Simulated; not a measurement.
# (HBe-mu-NH2)2 (Be₂N₂H₆): trial inputs and their diagnosis

Aim: try 2 inputs for (HBe-mu-NH2)2 (Be₂N₂H₆) as typed, read how each ends, and find what has to change.

Method: the settings change from run to run; program: unnamed code, Gaussian basis.

1 further run of the same task is left out (it didn't finish). Runs told in other sessions of the task aren't counted.

### 1 The relaxed structure

The geometry comes from an earlier relaxation with PBE0-D4 in a triple-zeta def2 set; it is a stationary point, not always the lowest conformer.

10 atoms, charge 0, spin multiplicity 1.

Atoms are counted from 1 here; the program's logs count them from 0.

Bond lengths: Be1–H2 1.357 Å, Be1–N3 1.687 Å, Be1–N6 1.687 Å, N3–Be4 1.687 Å, N3–H7 1.010 Å, N3–H8 1.016 Å, Be4–H5 1.357 Å, Be4–N6 1.687 Å, N6–H9 1.010 Å, N6–H10 1.016 Å. Angles: H2–Be1–N3 132.8°, H2–Be1–N6 132.8°, N3–Be1–N6 93.4°, Be1–N3–Be4 82.1°, Be1–N3–H7 121.8°, Be1–N3–H8 111.8°, Be4–N3–H7 121.8°, Be4–N3–H8 111.8°, H7–N3–H8 106.1°, N3–Be4–H5 132.8°, N3–Be4–N6 93.4°, H5–Be4–N6 132.8°, Be1–N6–Be4 82.1°, Be1–N6–H9 121.8°, Be1–N6–H10 111.8°, Be4–N6–H9 121.8°, Be4–N6–H10 111.8°, H9–N6–H10 106.1°.

Geometry (Å):

```xyz
10
charge 0, multiplicity 1
Be    0.62435    0.80132   -0.47786
H     1.30492    1.94362   -0.74873
N     1.01303   -0.58355    0.40375
Be   -0.63924   -0.54785    0.74264
H    -1.36562   -0.90777    1.83088
N    -1.00069    0.37244   -0.62430
H     1.70763   -0.57046    1.13739
H     1.25801   -1.36146   -0.20260
H    -1.73673    1.06461   -0.62119
H    -1.16566   -0.21089   -1.43998
```

### 2 Attempt 1

Input file in.yaml:

```yaml
crystal:
  periodic: [false, false, false]
  atoms:
    - {symbol: Be, position_ang: [0.474624, 0.893798, -0.448293]}
    - {symbol: H, position_ang: [1.220857, 1.895976, -0.643665]}
    - {symbol: N, position_ang: [0.873007, -0.549862, 0.503068]}
    - {symbol: Be, position_ang: [-0.663645, -0.532838, 0.711973]}
    - {symbol: H, position_ang: [-1.373747, -0.840522, 1.915995]}
    - {symbol: N, position_ang: [-1.022116, 0.426648, -0.483477]}
    - {symbol: H, position_ang: [1.519243, -0.533175, 1.217861]}
    - {symbol: H, position_ang: [1.303203, -1.383304, -0.279167]}
    - {symbol: H, position_ang: [-1.812221, 1.025908, -0.684063]}
    - {symbol: H, position_ang: [-1.125887, -0.217089, -1.421842]}
basis:
  gaussian: {orbitals: "6-31++G**"}
magnetization: {spin_polarized: true, initial_magnetization: 1}
hamiltonian: {xc: {name: PBE0}}
correlation: {method: rpa}
```

Command:

```sh
dft run in.yaml --threads 4 --pin off --events-out ev --progress --plain --max-ram 3916MiB
```

Output:

```text
Error: a molecule whose nuclei and cores have a total charge of 28 cannot have a net charge of 0 together with 1 unpaired electrons
```

Wall time 0.05 s (4 threads of Intel Xeon at 2.50GHz, shared host).

**Diagnosis.** The program refused the input. The number of unpaired electrons doesn't fit the electron count. Its coordinates are also moved off the relaxed structure (shortest distance 0.96 Å, against 1.01 Å), and have to be restored too. Fix: make charge and initial_magnetization agree: an even electron count takes an even number of unpaired electrons.

### 3 Attempt 2

Input file in.yaml:

```yaml
crystal:
  periodic: [true, true, true]
  atoms:
    - {symbol: Be, position_ang: [0.624351, 0.801316, -0.477860]}
    - {symbol: H, position_ang: [1.304921, 1.943621, -0.748727]}
    - {symbol: N, position_ang: [1.013035, -0.583554, 0.403745]}
    - {symbol: Be, position_ang: [-0.639241, -0.547854, 0.742644]}
    - {symbol: H, position_ang: [-1.365615, -0.907768, 1.830876]}
    - {symbol: N, position_ang: [-1.000693, 0.372440, -0.624303]}
    - {symbol: H, position_ang: [1.707629, -0.570455, 1.137386]}
    - {symbol: H, position_ang: [1.258006, -1.361463, -0.202599]}
    - {symbol: H, position_ang: [-1.736733, 1.064608, -0.621194]}
    - {symbol: H, position_ang: [-1.165660, -0.210890, -1.439979]}
basis:
  gaussian: {orbitals: def2-SVPD}
hamiltonian: {xc: {name: HF}}
correlation: {method: rpa, electrons: outside_noble_gas}
```

Launched as before.

Output:

```text
Error: YAML parse error: error: line 2 column 3: crystal: missing field `lattice` (a structure is typed as `lattice` and `atoms`, a molecule's as `atoms` in Å alone, or read from a run's directory, `checkpoint`)
 --> <input>:2:3
  |
1 | crystal:
2 |   periodic: [true, true, true]
  |   ^ crystal: missing field `lattice` (a structure is typed as `lattice` and `atoms`, a molecule's as `atoms` in Å alone, or read from a run's directory, `checkpoint`)
3 |   atoms:
4 |     - {symbol: Be, position_ang: [0.624351, 0.801316, -0.477860]}
  |
```

It took 0.05 s on 4 threads of Intel Xeon at 2.50GHz, shared host.

What is wrong: Refused before any calculation. The molecule is marked periodic without a cell. Cure: set periodic to false, or give a lattice.

### 4 Summary

| attempt | level | ended | cause | time |
| --- | --- | --- | --- | --- |
| 1 | RPA/6-31++G** | refused | the number of unpaired electrons doesn't fit the electron count | 0.05 s |
| 2 | RPA/def2-SVPD | refused | the molecule is marked periodic without a cell | 0.05 s |

In words: 2 refused. A refusal costs next to no computing time.
